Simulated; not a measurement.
Program: an electronic-structure code.

Input file:

```yaml
crystal:
  periodic: [false, false, false]
  atoms:
    - { symbol: Al, position_ang: [0.2378, 0.001944, 0.121699] }
    - { symbol: H, position_ang: [0.216275, -0.001551, 1.733441] }
    - { symbol: H, position_ang: [1.656909, -0.002448, -0.641185] }
    - { symbol: C, position_ang: [-1.470511, 0.003709, -0.870401] }
    - { symbol: H, position_ang: [-2.054152, -0.911848, -0.627453] }
    - { symbol: H, position_ang: [-2.10484, 0.860723, -0.55472] }
    - { symbol: H, position_ang: [-1.347983, 0.049472, -1.970979] }
basis:
  gaussian: { orbitals: cc-pVDZ }
hamiltonian:
  xc: pbe
  dispersion: d4
neb:
  order_check: false
  images: 0
  f_tol: 0.05
  max_iterations: 8
  optimiser: lbfgs
  climbing: immediate
  final_atoms:
    - { symbol: Al, position_ang: [0.47771871, 0.0576534, -1.58623319] }
    - { symbol: H, position_ang: [0.54758953, -0.04169698, 1.51395425] }
    - { symbol: H, position_ang: [1.2144094, -0.01816335, 1.12294266] }
    - { symbol: C, position_ang: [-1.47269552, 0.00804446, -1.04191235] }
    - { symbol: H, position_ang: [-1.73590777, -0.91196081, -0.4697666] }
    - { symbol: H, position_ang: [-1.76449288, 0.87780741, -0.40835317] }
    - { symbol: H, position_ang: [-2.13312346, 0.02831687, -1.9402296] }
  initial_path:
    images:
      - { positions_ang: [[0.2378, 0.001944, 0.121699], [0.216275, -0.001551, 1.733441], [1.656909, -0.002448, -0.641185], [-1.470511, 0.003709, -0.870401], [-2.054152, -0.911848, -0.627453], [-2.10484, 0.860723, -0.55472], [-1.347983, 0.049472, -1.970979]] }
      - { positions_ang: [[0.15872657, 0.0012891, 0.08079732], [0.54752702, -0.0010783, 1.58150912], [1.67586098, -0.00163071, -0.29338479], [-1.54928856, 0.00248282, -0.90811287], [-2.12499119, -0.91807357, -0.66951786], [-2.17344026, 0.86703645, -0.59552936], [-1.40089657, 0.04997521, -2.00535956]] }
      - { positions_ang: [[0.07965315, 0.0006342, 0.03989565], [0.87877903, -0.0006056, 1.42957725], [1.69481295, -0.00081341, 0.05441541], [-1.62806611, 0.00125664, -0.94582474], [-2.19583037, -0.92429914, -0.71158273], [-2.24204051, 0.8733499, -0.63633872], [-1.45381014, 0.05047841, -2.03974012]] }
      - { positions_ang: [[0.00057972, -2.071e-05, -0.00100603], [1.21003105, -0.0001329, 1.27764537], [1.71376493, 3.88e-06, 0.40221562], [-1.70684367, 3.047e-05, -0.98353661], [-2.26666956, -0.93052471, -0.75364759], [-2.31064077, 0.87966335, -0.67714808], [-1.50672371, 0.05098162, -2.07412068]] }
      - { positions_ang: [[0.15962605, 0.01920399, -0.52941508], [0.98921721, -0.01398759, 1.356415], [1.54731309, -0.00605186, 0.64245797], [-1.62879429, 0.0027018, -1.00299519], [-2.08974896, -0.92433675, -0.65902059], [-2.12859147, 0.8790447, -0.58754978], [-1.71552362, 0.0434267, -2.02949032]] }
      - { positions_ang: [[0.31867238, 0.0384287, -1.05782413], [0.76840337, -0.02784228, 1.43518462], [1.38086124, -0.0121076, 0.88270031], [-1.5507449, 0.00537313, -1.02245377], [-1.91282836, -0.91814878, -0.56439359], [-1.94654218, 0.87842606, -0.49795147], [-1.92432354, 0.03587179, -1.98485996]] }
      - { positions_ang: [[0.47771871, 0.0576534, -1.58623319], [0.54758953, -0.04169698, 1.51395425], [1.2144094, -0.01816335, 1.12294266], [-1.47269552, 0.00804446, -1.04191235], [-1.73590777, -0.91196081, -0.4697666], [-1.76449288, 0.87780741, -0.40835317], [-2.13312346, 0.02831687, -1.9402296]] }
```

Command:

```bash
$ dft run input.yaml --threads 1 --pin off --max-ram 2048MiB --backend cpu --events-out ev --progress --plain --runs-dir out
```

Question: What does the program answer?

Answer: The input was rejected before any iteration.

```
Error: 2 input errors — fix all and re-run
  1. invalid value for `neb.images`: must be ≥ 1; got 0
  2. invalid value for `neb.initial_path`: its number of entries is 7 where neb.images is 0 — a listed band holds both endpoints and every movable image in path order, neb.images + 2 = 2 entries, and is never re-spaced: set neb.images to 5, or list 2 entries
```

The PBE-D4/cc-pVDZ path search behind this (7 atoms in its input) lasted 0.03 s of wall time on one thread of Arm Neoverse V1. The host was shared, and the program was a development build.
